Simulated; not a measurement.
For 1T (CdI2-type) ZrTe2, PBE (plane waves, PAW) gives:

```
Quantity                                 Value
------------------------------  --------------
equilibrium lattice constant a         3.972 Å
c axis length                          7.051 Å
enthalpy of formation           -0.892 eV/atom
```

Task: What does HSE06 (plane waves, PAW) give for the same quantities?

Result: 
- lattice constant a: 3.986 Å (increases by 0.4 %)
- lattice parameter c: 7.064 Å (rises by 0.2 %)
- formation enthalpy: -1.071 eV/atom (moves by -0.179 eV/atom)

Changes are worked out from the printed values.

Unless a cell is named, each level is at its own relaxed cell (PBE 32.12, HSE06 32.41 Å³/atom). The layers are soft along c, and the HSE06 cell keeps a pressure of about 0.02 GPa; a fit to its pressures puts the volume at 32.59 Å³/atom instead. The small change in c is therefore not resolved.

Levels without +SOC leave out spin–orbit coupling, which shifts energies and cells of such heavy elements.

Caveats: the cell comes from a level without a dispersion term, which matters for the spacing of layers, chains or molecules (PBE, HSE06); the relaxation could not lower the start's symmetry, so the cell can be a saddle point above a distorted one (PBE, HSE06). The program's density-functional and Hartree–Fock values are scalar-relativistic unless marked +SOC, with PAW data made under PBE.
